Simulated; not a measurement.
Molecule: trifluoromethane, CHF3, net charge 0, singlet state. 
Geometry from a B3LYP-D3(BJ)/def2-TZVP optimisation:
```
C
F 1 1.3402
F 1 1.3402 2 108.50
F 1 1.3402 2 108.50 3 117.69
H 1 1.0903 2 110.43 4 121.16
```

Computed values are from the program. Cores are frozen in the correlated levels unless marked. UHF or UKS for open shells. Spin-orbit coupling is left out. Non-relativistic. Basis-set limits of correlation are two-point, X^-3; Hartree-Fock from the larger set. [CCSD(T)-MP2]/basis is that difference in the basis named.

- atomisation energy De: 458.7 kcal/mol at CCSD(T)/CBS(cc-pVTZ,cc-pVQZ)
- vertical triplet-singlet gap: 12.48 eV at RI-MP2/CBS(aug-cc-pVTZ,aug-cc-pVQZ)+[CCSD(T)-MP2]/aug-cc-pVTZ
- total energy: -338.0186 Eh at CCSD(T)/CBS(cc-pVTZ,cc-pVQZ)
- dipole moment: 1.64 D at CCSD(T)/aug-cc-pVDZ
- T1 diagnostic: 0.011 at CCSD/cc-pVQZ
- measured enthalpy of formation, 298 K: -166.3 kcal/mol (Active Thermochemical Tables 1.112 (ions: stationary electron), as tabulated in the package chemicals)
- measured dipole moment: 1.65 D (NIST CCCBDB, as tabulated in the package chemicals; older table, unchecked)
